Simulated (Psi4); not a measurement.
# USVWN5/6-311+G(d,p) run of SiNH3Cl (SMILES [NH][SiH2]Cl)

What is the vertical electron affinity of SiNH3Cl at USVWN5/6-311+G**? 

Program for the calculation: Psi4 1.11.

1 further run of the same task is left out (set aside as unsound or not needed).

### Step 1. Starting point

SiNH3Cl has 6 atoms, charge 0, and is taken as a doublet. SMILES: `[NH][SiH2]Cl`. Geometry: relaxed at PBE0-D4/def2-TZVP. This is one conformer, not always the lowest.

Bond lengths: N1–Si2 1.739 Å, Si2–Cl3 2.043 Å, N1–H4 1.023 Å, Si2–H5 1.485 Å, Si2–H6 1.485 Å. Angles: N1–Si2–Cl3 109.2°, N1–Si2–H5 110.2°, N1–Si2–H6 110.2°, Cl3–Si2–H5 108.0°, Cl3–Si2–H6 108.0°, Si2–N1–H4 112.4°, H5–Si2–H6 111.2°.

### Step 2. Energy and gradient at USVWN5/6-311+G(d,p)

File input.in:

```
memory 1600 mb

molecule mol {
  0 2
  N     -1.120700    -0.619300    -0.515800
  Si     0.327700     0.083100     0.143100
  Cl     1.532200    -1.405400     0.854900
  H     -1.761400     0.086800    -0.887700
  H      1.072900     0.808700    -0.916500
  H     -0.008600     0.982100     1.275900
  units angstrom
  symmetry c1
  no_reorient
  no_com
}

set basis 6-311+G**
set reference uks
set puream true
set e_convergence 1e-09
set d_convergence 1e-08
set scf_type pk
set dft_radial_points 99
set dft_spherical_points 590
set maxiter 200

result, w = gradient("scf", dft_functional={"name": "SVWN5", "x_functionals": {"LDA_X": {}}, "c_functionals": {"LDA_C_VWN": {}}}, return_wfn=True)
oeprop(w, "WIBERG_LOWDIN_INDICES", "DIPOLE", "MULLIKEN_CHARGES")
```

The run is started by

```
$ psi4 -n 1 input.in input.out
```

input.out:

```text
[...]
  Running in c1 symmetry.
[...]
  Nuclear repulsion =  140.520318011058436
[...]
  Multiplicity = 2
[...]
  Nalpha       = 21
  Nbeta        = 20
[...]
    Number of basis functions: 100
[...]
   @UKS iter   1:  -802.30521959435646    5.23492e-01   1.22303e-02 DIIS/ADIIS
[...]
   @UKS iter  14:  -803.16412437031613   -9.89075e-12   6.16839e-09 DIIS
[...]
   @S^2 Observed:                7.528497558E-01
[...]
    Orbital Energies [Eh]
    ---------------------
    Alpha Occupied:
       1A   -100.350378     2A    -65.164830     3A    -13.896658
       4A     -9.151550     5A     -7.010999     6A     -7.003648
       7A     -7.003332     8A     -5.069865     9A     -3.510936
      10A     -3.508409    11A     -3.507600    12A     -0.786959
      13A     -0.759024    14A     -0.507800    15A     -0.416884
      16A     -0.374769    17A     -0.370202    18A     -0.301221
      19A     -0.296366    20A     -0.278995    21A     -0.274586
    Alpha Virtual:
      22A     -0.043057    23A     -0.030640    24A     -0.010209
      25A      0.015692    26A      0.020083    27A      0.042192
[...]
  @UKS Final Energy:  -803.16412437031613
   => Energetics <=
    Nuclear Repulsion Energy =            140.5203180110584356
    One-Electron Energy =               -1392.0294212730741492
    Two-Electron Energy =                 502.2937064565658147
    DFT Exchange-Correlation Energy =     -53.9487275648662461
    Empirical Dispersion Energy =           0.0000000000000000
    VV10 Nonlocal Energy =                  0.0000000000000000
    Total Energy =                       -803.1641243703161308
[...]
  -Total Gradient:
     Atom            X                  Y                   Z
    ------   -----------------  -----------------  -----------------
       1       -0.012113705093     0.002902609717    -0.006205212606
       2        0.008093463487     0.010179647942     0.003193999133
       3       -0.001214354700     0.000505889848    -0.000641109988
       4        0.007190854849    -0.006569951193     0.004066856958
       5       -0.003124806268    -0.003163140774     0.004121179791
       6        0.001147795635    -0.003848966972    -0.004546430900
[...]
 Multipole Moments:
 ------------------------------------------------------------------------------------
     Multipole            Electronic (a.u.)      Nuclear  (a.u.)        Total (a.u.)
 ------------------------------------------------------------------------------------
 L = 1.  Multiply by 2.5417464519 to convert [e a0] to [Debye]
 Dipole X            :        -42.0187188           41.7500972           -0.2686216
 Dipole Y            :         48.7063670          -47.5944532            1.1119138
 Dipole Z            :        -23.6488627           23.4284466           -0.2204161
 Magnitude           :                                                    1.1649434
[...]
  Mulliken Charges: (a.u.)
   Center  Symbol    Alpha    Beta     Spin     Total
       1     N     4.19989  3.27219  0.92770 -0.47208
       2    SI     6.78129  6.81486 -0.03356  0.40385
       3    CL     8.55862  8.56188 -0.00326 -0.12050
       4     H     0.36068  0.38577 -0.02509  0.25354
       5     H     0.54976  0.48265  0.06711 -0.03241
       6     H     0.54975  0.48265  0.06710 -0.03240
   Total alpha = 21.00000, Total beta = 20.00000, Total charge =  0.00000
  Wiberg Bond Indices using Orthogonal Lowdin Orbitals:
[...]
```

Wall time 14 s (1 thread of Intel Xeon 6975P-C (Granite Rapids), shared host); peak memory 0.6 GiB.

### Step 3. The singlet anion: the energy at SVWN5/6-311+G(d,p)

File calc.in:

```
memory 1.6 GB

molecule geom {
  -1 1
  N     -1.120700    -0.619300    -0.515800
  Si     0.327700     0.083100     0.143100
  Cl     1.532200    -1.405400     0.854900
  H     -1.761400     0.086800    -0.887700
  H      1.072900     0.808700    -0.916500
  H     -0.008600     0.982100     1.275900
  symmetry c1
  no_reorient
  no_com
}

set basis 6-311+G**
set puream true
set e_convergence 1e-09
set d_convergence 1e-08
set scf_type pk
set dft_radial_points 99
set dft_spherical_points 590

result, w = energy('scf', dft_functional={"name": "SVWN5", "x_functionals": {"LDA_X": {}}, "c_functionals": {"LDA_C_VWN": {}}}, return_wfn=True)
oeprop(w, 'LOWDIN_CHARGES', 'WIBERG_LOWDIN_INDICES', 'DIPOLE', title='SCF')
```

The run is started by

```
$ psi4 calc.in calc.out -n 1
```

calc.out:

```text
[...]
  Running in c1 symmetry.
[...]
  Nuclear repulsion =  140.520318011058436
[...]
  Multiplicity = 1
[...]
  Nalpha       = 21
  Nbeta        = 21
[...]
    Number of basis functions: 100
[...]
   @RKS iter   1:  -802.55215309992525    2.76558e-01   1.22679e-02 DIIS/ADIIS
[...]
   @RKS iter  13:  -803.25243548215383   -4.32010e-12   3.86796e-09 DIIS
[...]
    Orbital Energies [Eh]
    ---------------------
    Doubly Occupied:
       1A   -100.171376     2A    -64.941527     3A    -13.577730
       4A     -8.973419     5A     -6.832037     6A     -6.825694
       7A     -6.825640     8A     -4.844544     9A     -3.287081
      10A     -3.282613    11A     -3.281394    12A     -0.588212
      13A     -0.471271    14A     -0.287565    15A     -0.179712
      16A     -0.164078    17A     -0.158008    18A     -0.109924
      19A     -0.104819    20A     -0.003785    21A      0.035954
[...]
  @RKS Final Energy:  -803.25243548215383
   => Energetics <=
    Nuclear Repulsion Energy =            140.5203180110584356
    One-Electron Energy =               -1400.9838301354125178
    Two-Electron Energy =                 511.4055995262162355
    DFT Exchange-Correlation Energy =     -54.1945228840160240
    Empirical Dispersion Energy =           0.0000000000000000
    VV10 Nonlocal Energy =                  0.0000000000000000
    Total Energy =                       -803.2524354821538282
[...]
 Multipole Moments:
 ------------------------------------------------------------------------------------
     Multipole            Electronic (a.u.)      Nuclear  (a.u.)        Total (a.u.)
 ------------------------------------------------------------------------------------
 L = 1.  Multiply by 2.5417464519 to convert [e a0] to [Debye]
 Dipole X            :        -41.3275188           41.7500972            0.4225784
 Dipole Y            :         49.2627505          -47.5944532            1.6682973
 Dipole Z            :        -23.3292675           23.4284466            0.0991790
 Magnitude           :                                                    1.7238401
[...]
```

It took 6.9 s on 1 thread of Intel Xeon 6975P-C (Granite Rapids), shared host; peak memory 0.6 GiB.

### Step 4. Outcome

Level: USVWN5/6-311+G**.

| quantity | value |
| --- | --- |
| doublet SiNH3Cl: total energy | -803.16412 Eh |
| doublet SiNH3Cl: dipole moment | 2.96 D |
| doublet SiNH3Cl: HOMO energy (highest over α and β) | -7.01 eV |
| doublet SiNH3Cl: LUMO energy (lowest over α and β) | -5.89 eV |
| doublet SiNH3Cl: ⟨S²⟩ | 0.753 |
| doublet SiNH3Cl: largest force on an atom | 0.716 eV/Å |
| singlet anion: total energy | -803.25244 Eh |
| singlet anion: HOMO energy | 0.98 eV |
| singlet anion: LUMO energy | 3.42 eV |
| singlet anion: HOMO–LUMO gap (to an unbound level, set by the basis) | 2.44 eV |
| vertical electron affinity (to the singlet anion) | 2.403 eV |

In words: At fixed nuclei the extra electron is bound by 2.40 eV (55 kcal/mol). The largest force (doublet SiNH3Cl) is 0.72 eV/Å: the shape isn't a stationary point for this species at this level. The HOMO (singlet anion) lies at positive energy, 0.98 eV, as semi-local functionals often give for anions; only total energies tell whether the electron is bound.
